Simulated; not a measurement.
1T (CdI2-type) HfSe₂, treated with RPBE (PAW).

Run with plane-wave cutoff 520 eV, 12×12×6 k mesh (along the axes of the cell as run), Fermi–Dirac smearing 0.01 eV, scalar-relativistic PAW data made under PBE.

Properties against volume:

Shape and atoms are relaxed at each volume.

```json
[
 {"V (Å³/atom)": "33.102", "P (GPa)": "0.09", "direct gap at Γ (eV)": "1.573", "smallest gap on the k mesh (eV)": "0.742", "c (Å)": "7.895"},
 {"V (Å³/atom)": "33.792", "P (GPa)": "0.04", "direct gap at Γ (eV)": "1.575", "smallest gap on the k mesh (eV)": "0.750", "c (Å)": "8.053"},
 {"V (Å³/atom)": "34.482", "P (GPa)": "0.00", "direct gap at Γ (eV)": "1.576", "smallest gap on the k mesh (eV)": "0.757", "c (Å)": "8.211"},
 {"V (Å³/atom)": "35.171", "P (GPa)": "-0.02", "direct gap at Γ (eV)": "1.577", "smallest gap on the k mesh (eV)": "0.762", "c (Å)": "8.372"},
 {"V (Å³/atom)": "35.861", "P (GPa)": "-0.04", "direct gap at Γ (eV)": "1.577", "smallest gap on the k mesh (eV)": "0.766", "c (Å)": "8.534"}
]
```

The fundamental gap (0.76 eV at the equilibrium volume, with added k points) lies elsewhere than Γ–Γ.

Note: for a layered or molecular solid the relaxed cell lies over 5 % above the published volume, where the minimum can be shallow; the cell comes from a level without a dispersion term, which matters for the spacing of layers, chains or molecules.

Spin–orbit coupling is not included.
